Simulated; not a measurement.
Input:

Input:
```yaml
crystal:
  periodic: [false, false, false]
  atoms:
    - {symbol: S, position_ang: [0.00640256, 0.00047292, 0.29069695]}
    - {symbol: O, position_ang: [-0.02787847, 1.30229518, -0.29234333]}
    - {symbol: O, position_ang: [0.01507336, -1.30324101, -0.28905056]}
basis:
  gaussian:
    orbitals: def2-SVP
hamiltonian:
  xc: {name: PBE0}
total_charge: 1
magnetization: {spin_polarized: true, initial_magnetization: 1}
```

Which total energy does the run end on?

-547.60118 Eh (PBE0/def2-SVP). The basis has 46 functions.
